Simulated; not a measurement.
Program: an electronic-structure code.

input.yaml

```yaml
crystal:
  periodic: [false, false, false]
  atoms:
    - { symbol: C, position_ang: [-0.94121, 0.714113, -0.696477] }
    - { symbol: C, position_ang: [0.183728, 0.567671, 0.042856] }
    - { symbol: Si, position_ang: [0.660961, -0.95903, 0.950832] }
    - { symbol: H, position_ang: [-1.640117, -0.114985, -0.858397] }
    - { symbol: H, position_ang: [-1.200907, 1.667152, -1.170974] }
    - { symbol: H, position_ang: [0.828725, 1.449443, 0.169711] }
    - { symbol: H, position_ang: [2.133782, -1.136049, 1.110331] }
    - { symbol: H, position_ang: [-0.02495, -2.188314, 0.452128] }
magnetization:
  spin_polarized: true
  initial_magnetization: 1
basis:
  gaussian: { orbitals: def2-SVP }
hamiltonian:
  xc: r2scan
  dispersion: d4
neb:
  order_check: false
  images: 7
  f_tol: 0.03
  max_iterations: 8
  initial_path: idpp
  optimiser: lbfgs
  climbing: immediate
  final_atoms:
    - { symbol: H, position_ang: [1.5263239, -1.07448623, 1.89682309] }
    - { symbol: H, position_ang: [0.25439825, -2.21725106, 0.08735303] }
    - { symbol: H, position_ang: [0.49170646, 1.48692914, 0.60676214] }
    - { symbol: H, position_ang: [-1.30401084, 1.6780619, -1.03815771] }
    - { symbol: H, position_ang: [-1.25531652, -0.15643906, -1.35450964] }
    - { symbol: Si, position_ang: [1.00812708, -0.99608644, 0.50003812] }
    - { symbol: C, position_ang: [0.13385225, 0.5739351, 0.1088236] }
    - { symbol: C, position_ang: [-0.85506858, 0.70533766, -0.80712263] }
```

Launched with:

```bash
$ dft run input.yaml --threads 2 --pin off --max-ram 3072MiB --backend cpu --events-out ev --progress --plain --runs-dir out
```

Problem. Does this input run?

Solution. The program refused the input.

```
Error: 6 input errors — fix all and re-run
  1. invalid value for `neb.final_atoms`: atom 0 is H but atom 0 of crystal.atoms is C — the final endpoint must list the same atoms in the same order
  2. invalid value for `neb.final_atoms`: atom 1 is H but atom 1 of crystal.atoms is C — the final endpoint must list the same atoms in the same order
  3. invalid value for `neb.final_atoms`: atom 2 is H but atom 2 of crystal.atoms is Si — the final endpoint must list the same atoms in the same order
  4. invalid value for `neb.final_atoms`: atom 5 is Si but atom 5 of crystal.atoms is H — the final endpoint must list the same atoms in the same order
  5. invalid value for `neb.final_atoms`: atom 6 is C but atom 6 of crystal.atoms is H — the final endpoint must list the same atoms in the same order
  6. invalid value for `neb.final_atoms`: atom 7 is C but atom 7 of crystal.atoms is H — the final endpoint must list the same atoms in the same order
```

Cost: the r2SCAN-D4/def2-SVP path search behind this (8 atoms in its input) lasted 0.03 s of wall time on 2 threads of Arm Neoverse V1. The host was shared, so the time is rough. The program was a development build.
